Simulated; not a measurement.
hcp Cd was calculated with LDA (plane waves, PAW).

Run with plane-wave cutoff 520 eV, 24×24×12 k mesh (along the axes of the cell as run), Fermi–Dirac smearing of a width set by the program, scalar-relativistic PAW data made under PBE.

Computed at the level's own relaxed cell.

Hill averages of the elastic tensor: K = 67.5 GPa, G = 29.1 GPa. Volume 20.060 Å³/atom, mean atomic mass 112.411 u.

Work out the density, the sound velocities of a polycrystal and the elastic Debye temperature, and Pugh's ratio at this level.

ρ = 1.66054 × 112.411/20.060 = 9.305 g/cm³. v_l = √[(K + 4G/3)/ρ] = 3.380 km/s and v_t = √(G/ρ) = 1.768 km/s. The mean follows from 3/v_m³ = 1/v_l³ + 2/v_t³: v_m = 1.978 km/s. Θ_D = (ħ/k_B) v_m (6π²/V)^(1/3) = 76.38 K Å s/km × 1.978 × 1.4345 Å⁻¹ = 217 K, counting all atoms of the cell. K/G = 2.32, to be set beside Pugh's rough bound of 1.75 between brittle and ductile metals.
